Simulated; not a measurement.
One change: `C=NC(N)(O)F` becomes `C=NC(C)(N)F`.

PBE0-D4/def2-TZVP geometries, multiplicity 1. Each molecule was computed in one conformer, which needn't be the lowest.

```
                               property  `C=NC(N)(O)F`
  LUMO energy (ωB97M-V/def2-TZVPP) / eV           1.50
  HOMO energy (ωB97M-V/def2-TZVPP) / eV         -10.37
HOMO–LUMO gap (ωB97M-V/def2-TZVPP) / eV          11.87
     LUMO energy (PBE0/def2-TZVPP) / eV          -0.74
    HOMO–LUMO gap (PBE/def2-TZVPP) / eV           4.58
     HOMO energy (PBE0/def2-TZVPP) / eV          -7.97
```

(1) Give the same properties after the change, and the shifts. (Estimate.)

## Answers

(1) Computed: 
```csv
property,`C=NC(C)(N)F`,shift
LUMO energy (ωB97M-V/def2-TZVPP) / eV,1.65,0.15
HOMO energy (ωB97M-V/def2-TZVPP) / eV,-10.08,0.29
HOMO–LUMO gap (ωB97M-V/def2-TZVPP) / eV,11.72,-0.15
LUMO energy (PBE0/def2-TZVPP) / eV,-0.56,0.18
HOMO–LUMO gap (PBE/def2-TZVPP) / eV,4.54,-0.04
HOMO energy (PBE0/def2-TZVPP) / eV,-7.67,0.30
```

With PBE0 the HOMO rises by 0.30 eV and the LUMO rises by 0.18 eV, so the gap narrows by about 0.12 eV. PBE moves the HOMO by 0.23 eV and ωB97M-V by 0.29 eV.

Positive LUMOs are unbound, so they and the gaps depend on the basis.

Wall-clock times of runs on species here (11 to 13 atoms): PBE0-D4/def2-TZVPP single point (2 runs), 3.3 to 3.8 s each; B97M-V/def2-TZVPP single point, 10 s; PBE0-D4/def2-TZVP relaxation (2 runs), 56 to 66 s each; PBE0-D4/def2-TZVP vibrational analysis, 3.2 min. They ran on 4 threads of Arm Neoverse V1 (where recorded). Some hosts were shared with other jobs. The program was a development build.
